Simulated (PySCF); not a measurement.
Telling isomers of C$_{3}$H$_{4}$ClNO apart by NMR

How the numbers were obtained: structure optimised with GFN2-xTB, shieldings: GIAO PBE0/pcSseg-1, in PySCF 2.14 (fast rotation and ring inversion assumed for equivalent nuclei, isolated molecule, relativity neglected, one conformer).

Referencing at the same level of theory: TMS for $^{1}$H (σref 31.72) and $^{13}$C (σref 186.93). Where no couplings were computed, multiplicities follow the n + 1 count of equivalent neighbours, and m marks all less simple cases (inequivalent or close neighbours, rings, F or P nearby). Acid and N–H amide carbonyl carbons lie up to 10 ppm further downfield in solution (hydrogen bonding). Shifts are as computed. Against solution values, carbons near 30 ppm lie about +3 ppm off and those near 130 ppm about +5 ppm; carbons on Cl a further +6 ppm (rms about the fit 2.1 ppm; single classes can miss by 10 ppm). Of 1328 compounds with measured shifts, 309 miss one by over three times the rms of a fit or turn the order of signals round; such compounds aren't used in these exercises. Signals without a measured value on file couldn't be tested in this way; 1H shifts scatter by 0.2 ppm about their fit, and single ones miss by 0.5 ppm. Groups on amide-type nitrogens are kept apart (slow C–N rotation). Carbons bonded to Cl come out too deshielded. OH and NH positions are gas-phase values without hydrogen bonding to other molecules.

(1) Tabulate the signals of `C=C(Cl)C(N)=O`, `NC(=O)/C=C/Cl` and their relative energies.

(2) What is the quickest way to tell C=C(Cl)C(N)=O from NC(=O)/C=C/Cl?

Answers

(1) 
```tsv
SMILES	carbon types	δC	δH	E rel. (kcal/mol)
C=C(Cl)C(N)=O	2×C 1×CH2	161.8, 142.2, 132.3	7.02 (br s, 1H), 6.46 (br, 1H), 6.12 (br s, 1H), 4.70 (br, 1H)	0.4
NC(=O)/C=C/Cl	1×C 2×CH	163.8, 152.3, 130.7	7.55 (d, 1H), 5.89 (d, 1H), 4.73 (br, 1H), 4.56 (br, 1H)	0.0
```

Energies are electronic energies at PBE0/pcSseg-1 on these geometries, without zero-point or thermal terms, each for the one conformer computed, which needn't be the lowest.

(2) Both give the same number of carbon signals, but DEPT or the intensities differ. The first has a β carbon of a C=C–C=O unit (CH2) at 132.3 ppm, the second a β carbon of a C=C–C=O unit (CH) at 152.3 ppm. Their most deshielded carbons lie at 161.8 and 163.8 ppm. In the proton spectra the most deshielded non-exchanging signals are 7.02 (br s, 1H) and 7.55 (d, 1H).

Of two timed runs behind this (PBE0/pcSseg-1 NMR shielding; inputs of 10 atoms), the shorter took 11 s of wall time and the longer 13 s, on one thread of Arm Neoverse V1 or Intel Xeon Platinum 8488C. The hosts were shared with other jobs, which can slow a run.
